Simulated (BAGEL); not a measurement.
# C3H4F2 (SMILES F[C@@H]1C[C@H]1F) at 5 levels

We compute a comparison of 5 runs (HF/3-21G, HF/6-31G*, B3LYP/6-31G*, PBE0/6-31G*, RI-MP2/6-31G*) of C3H4F2. 

The results are computed with BAGEL 1.2.2.

16 further runs of the same task are left out: 16 set aside as unsound or not needed.

### Step 1. The structure to begin with

C3H4F2: 9 atoms, total charge 0, spin state singlet. SMILES: `F[C@@H]1C[C@H]1F`. One bond was lengthened or shortened from a relaxed shape.

Bond lengths: F1–C2 1.361 Å, C2–C3 1.499 Å, C2–C4 1.493 Å, C3–C4 1.498 Å, C4–F5 1.564 Å, C2–H6 1.082 Å, C3–H7 1.078 Å, C3–H8 1.078 Å, C4–H9 1.082 Å. Some angles: F1–C2–C3 118.3°, F1–C2–C4 117.6°, C3–C2–C4 60.1°, C2–C3–C4 59.8°, C2–C4–C3 60.1°, C2–C4–F5 117.7°, C3–C4–F5 118.3°, F1–C2–H6 110.9°, C3–C2–H6 121.0°, C4–C2–H6 120.7°.

### Step 2. A single-point energy at HF/3-21G (density fitting with qzvpp-jkfit) (run 1)

File calc.json:

```json
{ "bagel": [

{
  "title": "molecule",
  "basis": "3-21g",
  "df_basis": "qzvpp-jkfit",
  "angstrom": true,
  "geometry": [
    { "atom": "F", "xyz": [      -0.272534,      -1.520334,      -1.428002 ] },
    { "atom": "C", "xyz": [       0.011386,      -0.311444,      -0.872182 ] },
    { "atom": "C", "xyz": [       0.856936,      -0.278834,       0.365038 ] },
    { "atom": "C", "xyz": [      -0.611984,       0.005776,       0.447158 ] },
    { "atom": "F", "xyz": [      -1.069820,       1.480150,       0.698190 ] },
    { "atom": "H", "xyz": [       0.108816,       0.450846,      -1.634492 ] },
    { "atom": "H", "xyz": [       1.202536,      -1.216354,       0.770378 ] },
    { "atom": "H", "xyz": [       1.541966,       0.546726,       0.474748 ] },
    { "atom": "H", "xyz": [      -1.289564,      -0.694964,       0.917228 ] }
  ]
},

{ "title": "hf", "charge": 0 },

{ "title": "print", "file": "orbitals.molden", "orbitals": true }

]}
```

Command:

```sh
$ BAGEL_NUM_THREADS=1 BAGEL calc.json > calc.out
```

What it wrote:

```text
* using 1 threads per process

  ===============================================================
  ===============================================================

  *** Geometry ***

  { "atom" : "F", "xyz" : [     -0.515015,     -2.873015,     -2.698533 ] },
  { "atom" : "C", "xyz" : [      0.021516,     -0.588544,     -1.648185 ] },
  { "atom" : "C", "xyz" : [      1.619374,     -0.526920,      0.689822 ] },
  { "atom" : "C", "xyz" : [     -1.156482,      0.010915,      0.845006 ] },
  { "atom" : "F", "xyz" : [     -2.021667,      2.797078,      1.319388 ] },
  { "atom" : "H", "xyz" : [      0.205632,      0.851975,     -3.088742 ] },
  { "atom" : "H", "xyz" : [      2.272464,     -2.298576,      1.455803 ] },
  { "atom" : "H", "xyz" : [      2.913893,      1.033162,      0.897144 ] },
  { "atom" : "H", "xyz" : [     -2.436923,     -1.313292,      1.733310 ] },

  Number of auxiliary basis functions:      451

  Since a DF basis is specified, we compute 2- and 3-index integrals:
    o Being stored without compression. Storage requirement is 0.010 GB

  Number of basis functions:       53
  Number of electrons      :       40

    * METHOD: MOLECULE                             0.14

  *** RHF ***

  === Nuclear Repulsion ===
   172.5816108907

      * DIIS with orbital gradients will be used.

  === RHF iteration (3-21g) ===
      0       -312.84643019          0.02586715           0.03
      1       -312.96066998          0.01557340           0.03
      2       -313.00594038          0.00224533           0.03
      3       -313.00781875          0.00055758           0.03
      4       -313.00793709          0.00020093           0.03
      5       -313.00795780          0.00005540           0.03
      6       -313.00795900          0.00002152           0.03
      7       -313.00795917          0.00000402           0.03
      8       -313.00795918          0.00000150           0.03
      9       -313.00795918          0.00000060           0.03
     10       -313.00795918          0.00000021           0.03
     11       -313.00795918          0.00000009           0.03
     12       -313.00795918          0.00000003           0.03
     13       -313.00795918          0.00000001           0.03
     14       -313.00795918          0.00000001           0.03
    * SCF iteration converged.

    * Permanent dipole moment:
           (   -0.603658,     0.304482,    -0.141820) a.u.

    * METHOD: HF                                   0.58

    * METHOD: PRINT                                0.01

  ===============================================================
```

It took 0.88 s on 1 thread of Arm Neoverse V2, shared host.

### Step 3. A single-point energy at HF/6-31G(d) (density fitting with qzvpp-jkfit, spherical functions) (run 2)

File calc.json:

```json
{ "bagel": [

{
  "title": "molecule",
  "basis": "6-31gs.json",
  "df_basis": "qzvpp-jkfit",
  "angstrom": true,
  "geometry": [
    { "atom": "F", "xyz": [   -0.272534,   -1.520334,   -1.428002 ] },
    { "atom": "C", "xyz": [    0.011386,   -0.311444,   -0.872182 ] },
    { "atom": "C", "xyz": [    0.856936,   -0.278834,    0.365038 ] },
    { "atom": "C", "xyz": [   -0.611984,    0.005776,    0.447158 ] },
    { "atom": "F", "xyz": [   -1.069820,    1.480150,    0.698190 ] },
    { "atom": "H", "xyz": [    0.108816,    0.450846,   -1.634492 ] },
    { "atom": "H", "xyz": [    1.202536,   -1.216354,    0.770378 ] },
    { "atom": "H", "xyz": [    1.541966,    0.546726,    0.474748 ] },
    { "atom": "H", "xyz": [   -1.289564,   -0.694964,    0.917228 ] }
  ]
},
{ "title": "hf" },
{ "title": "print", "file": "orbitals.molden", "orbitals": true }

]}
```

The basis set 6-31G* is read from a file made from the Basis Set Exchange's data (not shown).

Command:

```sh
$ BAGEL_NUM_THREADS=1 BAGEL calc.json > calc.out
```

What it wrote:

```text
* using 1 threads per process

  ===============================================================
  ===============================================================

  *** Geometry ***

  { "atom" : "F", "xyz" : [     -0.515015,     -2.873015,     -2.698533 ] },
  { "atom" : "C", "xyz" : [      0.021516,     -0.588544,     -1.648185 ] },
  { "atom" : "C", "xyz" : [      1.619374,     -0.526920,      0.689822 ] },
  { "atom" : "C", "xyz" : [     -1.156482,      0.010915,      0.845006 ] },
  { "atom" : "F", "xyz" : [     -2.021667,      2.797078,      1.319388 ] },
  { "atom" : "H", "xyz" : [      0.205632,      0.851975,     -3.088742 ] },
  { "atom" : "H", "xyz" : [      2.272464,     -2.298576,      1.455803 ] },
  { "atom" : "H", "xyz" : [      2.913893,      1.033162,      0.897144 ] },
  { "atom" : "H", "xyz" : [     -2.436923,     -1.313292,      1.733310 ] },

  Number of auxiliary basis functions:      451

  Since a DF basis is specified, we compute 2- and 3-index integrals:
    o Being stored without compression. Storage requirement is 0.022 GB

  Number of basis functions:       78
  Number of electrons      :       40

    * METHOD: MOLECULE                             0.19

  *** RHF ***

  === Nuclear Repulsion ===
   172.5816108907

      * DIIS with orbital gradients will be used.

  === RHF iteration (6-31gs.json) ===
      0       -314.50630751          0.02068466           0.05
      1       -314.64859168          0.01309427           0.05
      2       -314.71877579          0.00222547           0.05
      3       -314.72155276          0.00063939           0.05
      4       -314.72176992          0.00016185           0.05
      5       -314.72179582          0.00006277           0.05
      6       -314.72179835          0.00003018           0.05
      7       -314.72179909          0.00000599           0.05
      8       -314.72179912          0.00000326           0.05
      9       -314.72179913          0.00000106           0.05
     10       -314.72179913          0.00000040           0.05
     11       -314.72179913          0.00000015           0.05
     12       -314.72179913          0.00000007           0.05
     13       -314.72179913          0.00000003           0.05
     14       -314.72179913          0.00000001           0.05
     15       -314.72179913          0.00000001           0.05
    * SCF iteration converged.

    * Permanent dipole moment:
           (   -0.617214,     0.395409,    -0.101682) a.u.

    * METHOD: HF                                   0.92

    * METHOD: PRINT                                0.01

  ===============================================================
```

Run time: 1.3 s. Hardware: 1 thread of Arm Neoverse V2, shared host; peak memory 0.1 GiB.

### Step 4. A single-point energy at B3LYP/6-31G(d) (density fitting with qzvpp-jkfit, spherical functions) (run 3)

File calc.json:

```json
{ "bagel" : [

{
  "title" : "molecule",
  "basis" : "6-31gs.json",
  "df_basis" : "qzvpp-jkfit",
  "angstrom" : true,
  "geometry" : [
    { "atom" : "F", "xyz" : [      -0.272534,      -1.520334,      -1.428002 ] },
    { "atom" : "C", "xyz" : [       0.011386,      -0.311444,      -0.872182 ] },
    { "atom" : "C", "xyz" : [       0.856936,      -0.278834,       0.365038 ] },
    { "atom" : "C", "xyz" : [      -0.611984,       0.005776,       0.447158 ] },
    { "atom" : "F", "xyz" : [      -1.069820,       1.480150,       0.698190 ] },
    { "atom" : "H", "xyz" : [       0.108816,       0.450846,      -1.634492 ] },
    { "atom" : "H", "xyz" : [       1.202536,      -1.216354,       0.770378 ] },
    { "atom" : "H", "xyz" : [       1.541966,       0.546726,       0.474748 ] },
    { "atom" : "H", "xyz" : [      -1.289564,      -0.694964,       0.917228 ] }
  ]
},

{
  "title" : "ks",
  "xc_func" : "b3lyp"
},

{
  "title" : "print",
  "file" : "orbitals.molden",
  "orbitals" : true
}

]}
```

The basis set 6-31G* is read from a file made from the Basis Set Exchange's data (not shown).

Command:

```sh
$ BAGEL_NUM_THREADS=1 BAGEL calc.json > calc.out
```

What it wrote:

```text
* using 1 threads per process

  ===============================================================
  ===============================================================

  *** Geometry ***

  { "atom" : "F", "xyz" : [     -0.515015,     -2.873015,     -2.698533 ] },
  { "atom" : "C", "xyz" : [      0.021516,     -0.588544,     -1.648185 ] },
  { "atom" : "C", "xyz" : [      1.619374,     -0.526920,      0.689822 ] },
  { "atom" : "C", "xyz" : [     -1.156482,      0.010915,      0.845006 ] },
  { "atom" : "F", "xyz" : [     -2.021667,      2.797078,      1.319388 ] },
  { "atom" : "H", "xyz" : [      0.205632,      0.851975,     -3.088742 ] },
  { "atom" : "H", "xyz" : [      2.272464,     -2.298576,      1.455803 ] },
  { "atom" : "H", "xyz" : [      2.913893,      1.033162,      0.897144 ] },
  { "atom" : "H", "xyz" : [     -2.436923,     -1.313292,      1.733310 ] },

  Number of auxiliary basis functions:      451

  Since a DF basis is specified, we compute 2- and 3-index integrals:
    o Being stored without compression. Storage requirement is 0.022 GB

  Number of basis functions:       78
  Number of electrons      :       40

    * METHOD: MOLECULE                             0.19

  *** Kohn-Sham DFT ***

    * Removing 17611 points whose weight is below 1.00e-10
    * Grid points: 116543

  === Nuclear Repulsion ===
   172.5816108907

       - DIIS with orbital gradients will be used.

  === KS iteration (b3lyp / 6-31gs.json) ===
      0       -284.89736687          0.14517294           0.33
      1       -238.30338814          0.21125449           0.32
      2       -272.70731274          0.20855623           0.32
      3       -303.83426252          0.11980313           0.31
      4       -313.23816333          0.08517559           0.32
      5       -316.23739783          0.01380407           0.32
      6       -316.24006864          0.01416071           0.32
      7       -316.31867686          0.00389917           0.32
      8       -316.32341769          0.00184943           0.32
      9       -316.32433294          0.00113446           0.32
     10       -316.32487570          0.00039406           0.31
     11       -316.32493366          0.00004393           0.32
     12       -316.32493424          0.00002334           0.32
     13       -316.32493442          0.00000866           0.31
     14       -316.32493445          0.00000314           0.32
     15       -316.32493445          0.00000076           0.32
     16       -316.32493445          0.00000036           0.32
     17       -316.32493445          0.00000025           0.32
     18       -316.32493445          0.00000007           0.32
     19       -316.32493445          0.00000003           0.32
     20       -316.32493445          0.00000001           0.32
    * SCF iteration converged.

    * Permanent dipole moment:
           (   -0.525457,     0.333782,    -0.079358) a.u.

    * METHOD: KS                                   7.19

    * METHOD: PRINT                                0.01

  ===============================================================
```

It took 7.8 s on 1 thread of Arm Neoverse V2, shared host; peak memory 0.43 GiB.

Run 4 isn't shown in full; the table further down has it.

### Step 5. The energy at RI-MP2/6-31G(d) (density fitting with qzvpp-jkfit, spherical functions) (run 5)

File input.json:

```json
{ "bagel" : [

{
  "title" : "molecule",
  "basis" : "6-31gs.json",
  "df_basis" : "qzvpp-jkfit",
  "angstrom" : "true",
  "geometry" : [
    { "atom" : "F", "xyz" : [      -0.272534,      -1.520334,      -1.428002 ] },
    { "atom" : "C", "xyz" : [       0.011386,      -0.311444,      -0.872182 ] },
    { "atom" : "C", "xyz" : [       0.856936,      -0.278834,       0.365038 ] },
    { "atom" : "C", "xyz" : [      -0.611984,       0.005776,       0.447158 ] },
    { "atom" : "F", "xyz" : [      -1.069820,       1.480150,       0.698190 ] },
    { "atom" : "H", "xyz" : [       0.108816,       0.450846,      -1.634492 ] },
    { "atom" : "H", "xyz" : [       1.202536,      -1.216354,       0.770378 ] },
    { "atom" : "H", "xyz" : [       1.541966,       0.546726,       0.474748 ] },
    { "atom" : "H", "xyz" : [      -1.289564,      -0.694964,       0.917228 ] }
  ]
},

{ "title" : "hf" },

{ "title" : "mp2", "ncore" : 5 }

]}
```

The basis set 6-31G* is read from a file made from the Basis Set Exchange's data (not shown).

Command:

```sh
$ BAGEL_NUM_THREADS=1 BAGEL input.json > input.out
```

What it wrote:

```text
* using 1 threads per process

  ===============================================================
  ===============================================================

  *** Geometry ***

  { "atom" : "F", "xyz" : [     -0.515015,     -2.873015,     -2.698533 ] },
  { "atom" : "C", "xyz" : [      0.021516,     -0.588544,     -1.648185 ] },
  { "atom" : "C", "xyz" : [      1.619374,     -0.526920,      0.689822 ] },
[... 5 lines of this table left out ...]
  { "atom" : "H", "xyz" : [     -2.436923,     -1.313292,      1.733310 ] },

  Number of auxiliary basis functions:      451

  Since a DF basis is specified, we compute 2- and 3-index integrals:
    o Being stored without compression. Storage requirement is 0.022 GB

  Number of basis functions:       78
  Number of electrons      :       40

    * METHOD: MOLECULE                             0.19

  *** RHF ***

  === Nuclear Repulsion ===
   172.5816108907

      * DIIS with orbital gradients will be used.

  === RHF iteration (6-31gs.json) ===
      0       -314.50630751          0.02068466           0.05
      1       -314.64859168          0.01309427           0.05
      2       -314.71877579          0.00222547           0.05
[... 12 lines of this table left out ...]
     15       -314.72179913          0.00000001           0.05
    * SCF iteration converged.

    * Permanent dipole moment:
           (   -0.617214,     0.395409,    -0.101682) a.u.

    * METHOD: HF                                   0.95

  *** RHF ***

  === Nuclear Repulsion ===
   172.5816108907

      * DIIS with orbital gradients will be used.

  === RHF iteration (6-31gs.json) ===
      0       -314.72179913          0.00000000           0.05
    * SCF iteration converged.

    * Permanent dipole moment:
           (   -0.617214,     0.395410,    -0.101682) a.u.

  === DF-MP2 calculation ===

    * freezing 5 orbitals
    * 3-index integral transformation done
    * assembly done

      MP2 correlation energy:   -0.7240052549      0.05

      MP2 total energy:       -315.4458043813

    * METHOD: MP2                                  0.16

  ===============================================================
```

Run time: 1.5 s. Hardware: 1 thread of Arm Neoverse V2, shared host; peak memory 0.1 GiB.

### Step 6. The series

```
run                                                                  level  frozen core orbitals  energy (Eh)  dipole moment (D)  HOMO energy (eV)  LUMO energy (eV)  wall time
  1                            HF/3-21G (density fitting with qzvpp-jkfit)                     –  -313.007959               1.76            -12.20              5.43     0.88 s
  2      HF/6-31G* (density fitting with qzvpp-jkfit, spherical functions)                     –  -314.721799               1.88            -12.21              5.17      1.3 s
  3   B3LYP/6-31G* (density fitting with qzvpp-jkfit, spherical functions)                     –  -316.324934               1.60             -7.95              0.44      7.8 s
  4    PBE0/6-31G* (density fitting with qzvpp-jkfit, spherical functions)                     –  -315.999363               1.62             -8.26              0.65      6.9 s
  5  RI-MP2/6-31G* (density fitting with qzvpp-jkfit, spherical functions)                     5  -315.445804                  –                 –                 –      1.5 s
```

### Step 7. Results

| quantity | value |
| --- | --- |
| run 5: total energy | -315.44580 Eh |
| run 5: correlation energy (5 core orbitals frozen) | -724.0 mEh |

Over runs 1, 2, 3, 4 the dipole moment (its size) runs from 1.60 D (B3LYP/6-31G*) to 1.88 D (HF/6-31G*). Over runs 1, 2, 3, 4 the HOMO–LUMO gap runs from 8.39 eV (B3LYP/6-31G*) to 17.63 eV (HF/3-21G). The two ends differ in method and basis. Totals of different functionals can't be ranked against each other. All runs together took 18 s, the longest 7.8 s.
